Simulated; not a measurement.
CH₇BSi, SMILES `B[SiH2]C`. The species carries charge 0 and has multiplicity 1.

```xyz
10

B    -1.0754    0.0575   -1.5115
Si   -0.4821    0.2439    0.3995
C     1.2791   -0.2860    0.7681
H    -0.3596   -0.3121   -2.3970
H    -2.2020    0.3359   -1.8059
H    -1.4325   -0.5311    1.2548
H    -0.6634    1.6828    0.7680
H     1.9893    0.2947    0.1749
H     1.5221   -0.1442    1.8233
H     1.4244   -1.3414    0.5258
```

Question: List the harmonic frequencies (cm⁻¹, unscaled) at PBE0-D4/def2-TZVP. (An estimate is asked.)

Answer: the program gave: 30i, 161, 179, 351, 550, 591, 620, 705, 780, 882, 888, 912, 932, 1173, 1277, 1451, 1453, 2171, 2178, 2578, 2660, 3052, 3136, 3139.

Wall-clock time of a run on this molecule: PBE0-D4/def2-TZVP vibrational analysis, 82 s. It ran on 2 threads of Arm Neoverse V2. Shared host; development build.
